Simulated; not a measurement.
# Molecular dynamics of BH7N2

input.yaml

```yaml
crystal:
  periodic: [false, false, false]
  atoms:
    - { symbol: B, position_ang: [0.043089, 0.298896, 0.142542] }
    - { symbol: "N", position_ang: [-0.039238, 0.132615, 1.722007] }
    - { symbol: H, position_ang: [-0.82378, -0.398713, 2.095764] }
    - { symbol: H, position_ang: [0.82937, -0.14189, 2.179228] }
    - { symbol: "N", position_ang: [1.181028, -0.30692, -0.51839] }
    - { symbol: H, position_ang: [2.111894, -0.119474, -0.153943] }
    - { symbol: H, position_ang: [1.202554, -0.233567, -1.531869] }
    - { symbol: H, position_ang: [-1.039865, 0.199022, -0.385486] }
    - { symbol: H, position_ang: [0.135184, 1.780047, 0.317141] }
    - { symbol: H, position_ang: [-0.025639, 1.345484, 1.273407] }
basis:
  gaussian: { orbitals: cc-pVDZ }
hamiltonian:
  xc: b3lyp
  dispersion: d4
md:
  timestep: 0.5
  n_steps: 200
  ensemble: nve
  temperature: 300.0
  initial_velocities: maxwell_boltzmann
  seed: 11628
```

Run as:

```bash
$ dft run input.yaml --threads 1 --pin off --max-ram 2048MiB --backend cpu --events-out ev --progress --plain --runs-dir out
```

It starts at the highest image of a converged band. Of that band: The profile has 2 maxima (images 5, 7) with wells between them (image 6): this band takes more than one step, which may be the mechanism or a detour left from its start path. Neighbouring images differ by up to 1.5 eV, so the band resolves the path poorly. A vibrational analysis at the climbing image gives one clearly imaginary mode, 1501i cm⁻¹: a first-order saddle point.

Output, in part (step lines, the closing report, with atoms numbered from 0):

```
md step     0: t =     0.00 fs  T =   300.0 K  F+E_penalty+E_count = -3770.31682681 eV  E_kin = 0.310224 eV  conserved = -3770.00660281 eV  (23 SCF iters)
[... lines left out ...]
Total energy: -3771.94886399 eV, -138.6165640327 hartree
Atom 0 at    -0.031911    -0.405570     0.317645 Å, force     0.052895    -1.105021    -0.218032 eV/Å
Atom 1 at    -0.033272    -0.486998     1.703331 Å, force    -0.344670    -0.112034     2.083098 eV/Å
Atom 2 at    -0.821210    -1.060532     1.956387 Å, force    -0.272031    -0.008384     0.901855 eV/Å
Atom 3 at     0.654254    -0.387725     2.484709 Å, force    -0.640360    -0.018636    -1.475021 eV/Å
Atom 4 at     1.100730    -0.189681    -0.435689 Å, force     1.303362     1.118818    -1.638887 eV/Å
Atom 5 at     1.948218     0.274150    -0.095240 Å, force    -0.348392    -0.262891    -0.155430 eV/Å
Atom 6 at     0.948816    -0.067421    -1.439004 Å, force     0.416868     0.044159     0.305523 eV/Å
Atom 7 at    -0.989393    -0.847834    -0.288785 Å, force    -0.167693     0.344003     0.196899 eV/Å
Atom 8 at     1.606663     9.386380    -0.911654 Å, force    -1.401327     0.546137     0.447031 eV/Å
Atom 9 at     0.879588     9.669630    -0.679700 Å, force     1.401348    -0.546151    -0.447034 eV/Å
Dipole moment:     0.238537     0.087498     0.137484 e Å
```

The steps, from the saved trajectory:

```csv
time (fs),T (K),potential energy less start (eV),conserved less start (meV/atom)
0,300,0.000,0.00
3,162,0.145,0.18
6,113,0.195,0.17
9,212,0.091,0.03
12,161,0.146,0.18
15,220,0.084,0.15
18,407,-0.110,0.04
21,703,-0.415,0.14
24,1157,-0.885,0.10
27,1527,-1.269,-0.02
30,1626,-1.371,0.02
33,1554,-1.297,0.04
36,1439,-1.176,0.24
39,1555,-1.296,0.19
42,1747,-1.497,-0.05
45,1806,-1.557,0.01
48,1785,-1.534,0.14
51,1800,-1.550,0.15
54,1783,-1.532,0.16
57,1742,-1.491,-0.02
60,1723,-1.472,-0.05
63,1741,-1.488,0.17
66,1782,-1.531,0.18
69,1787,-1.538,0.03
72,1690,-1.437,0.00
75,1609,-1.353,0.00
78,1591,-1.334,0.14
81,1641,-1.385,0.19
84,1745,-1.495,0.00
87,1808,-1.560,-0.04
90,1760,-1.509,0.07
93,1693,-1.439,0.12
96,1719,-1.465,0.16
99,1916,-1.672,-0.04
```

The run went to its last step. The conserved energy stayed within 0.3 meV per atom of its start (net change 0.12 meV per atom), so the integration is sound. The kinetic energy rose, since the run started high on the potential surface and went downhill. It ends in pieces (BH5N2 + H2), so much of that is their flight and rotation, not heat. A run of 0.1 ps of so small a system gives no equilibrium averages. The orbitals stay closed-shell, which can raise the energy where a bond breaks towards radicals; this wasn't checked here.

Between its relaxed ends the band would form B1–H9, N2–H10 and break H9–H10. These pairs go: B1–H9 1.49 → 10.00 Å, N2–H10 1.29 → 10.47 Å, H9–H10 1.06 → 0.81 Å. In the last frame they stand as before the step (other bonds may differ from the relaxed reactants and products). It ends as BH5N2 + H2. Pairs count as bonded within 1.25 times the sum of covalent radii (0.12 Å more for H–H).

Last frame:

```xyz
10
Properties=species:S:1:pos:R:3
B -0.032 -0.406 0.318
N -0.033 -0.487 1.703
H -0.821 -1.060 1.956
H 0.654 -0.388 2.485
N 1.101 -0.190 -0.436
H 1.948 0.274 -0.095
H 0.949 -0.067 -1.439
H -0.989 -0.848 -0.289
H 1.607 9.386 -0.912
H 0.880 9.670 -0.680
```

Run time: 4.1 min on 1 thread of Intel(R) Xeon(R) 6975P-C (Granite Rapids), with other jobs on the host, peak memory 0.17 GiB.
